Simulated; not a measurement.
Input (PBE0/def2-TZVP):

Input:
```yaml
crystal:
  periodic: [false, false, false]
  atoms:
    - {symbol: C, position_ang: [-0.00304570, -0.15641480, 2.06744886]}
    - {symbol: C, position_ang: [-0.00102067, -0.05592749, 0.70608771]}
    - {symbol: C, position_ang: [0.00080695, 0.03228757, -0.51321328]}
    - {symbol: C, position_ang: [0.00285697, 0.15186452, -1.95874397]}
    - {symbol: H, position_ang: [-0.93121596, -0.20490266, 2.62122401]}
    - {symbol: H, position_ang: [0.92347531, -0.19046764, 2.62504838]}
    - {symbol: H, position_ang: [-0.00468476, 1.20230164, -2.26611604]}
    - {symbol: H, position_ang: [0.89181721, -0.31201186, -2.39299250]}
    - {symbol: H, position_ang: [-0.87697708, -0.32577834, -2.39663976]}
basis:
  gaussian:
    orbitals: def2-TZVP
hamiltonian:
  xc: {name: PBE0}
magnetization: {spin_polarized: true, initial_magnetization: 1}
```

End of the output:

```
integrals: 0.05 GiB planned
940 factors; their error is unknown
mean field: 0.70 GiB planned
mean field evaluation 1: about -4216.1091 eV, gradient 3.7e1 eV
mean field evaluation 2: about -4216.9099 eV, gradient 3.4e1 eV
mean field evaluation 4: about -4222.8089 eV, gradient 2.9e0 eV
mean field evaluation 8: about -4222.8518 eV, gradient 1.3e-1 eV
mean field evaluation 16: about -4222.8503 eV, gradient 5.0e-4 eV
mean field -4222.85031234 eV, -155.1868866277 hartree, gradient 3.0e-5 eV, S^2 0.775460; 0 other end points of the search recorded, 0 dependent functions left out
reference -4222.85034103 eV, -155.1868876822 hartree; 15, 14 occupied and 139, 140 virtual orbitals, 940 factors
Total energy: -4222.85034103 eV, -155.1868876822 hartree
```

It need not be the lowest isomer of its formula.
